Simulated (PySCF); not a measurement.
A GIAO shielding run with PySCF (density fitting, non-relativistic, gas phase) on `CC(C)S`, C₃H₈S:

```
$ OMP_NUM_THREADS=1 python probes_run.py task.json out

{"job": {"kind": "nmr", "xc": "PBE0", "basis": "pcSseg-2"}, "charge": 0, "multiplicity": 1}
C      1.314969    -0.005739    -0.199136
C     -0.010964    -0.160757     0.522758
C     -1.073795     0.779212    -0.015636
S     -0.578687    -1.891712     0.536250
H      1.674235     1.024889    -0.120664
H      1.202879    -0.239629    -1.261590
H      2.072330    -0.671857     0.214807
H      0.137743     0.041966     1.588692
H     -1.273020     0.569355    -1.070212
H     -2.010561     0.674509     0.532310
H     -0.738641     1.818215     0.060337
H     -0.714107    -2.014267    -0.795168
```

Hardware: 1 thread of an Arm Neoverse N1, shared host. The job also computes population analyses, field gradients.

**Question.** How large is the calculation?

**Answer.** 42 electrons, 263 basis functions and 710 auxiliary functions.

**Question.** How long does it take, and how much memory does it need?

**Answer.** 52 s of wall time, with 12 SCF cycles and 5 response iterations; peak memory 0.9 GiB. Times on a shared host scatter by some tens of per cent.

**Question.** And these other runs on the same molecule and hardware: GIAO shielding at B97-2/pcSseg-2; GIAO shielding at KT3/pcSseg-2; GIAO shielding at wB97X-D/pcSseg-2?

**Answer.** B97-2/pcSseg-2: 263 functions, 52 s; KT3/pcSseg-2: 263 functions, 59 s; wB97X-D/pcSseg-2: 263 functions, 68 s.
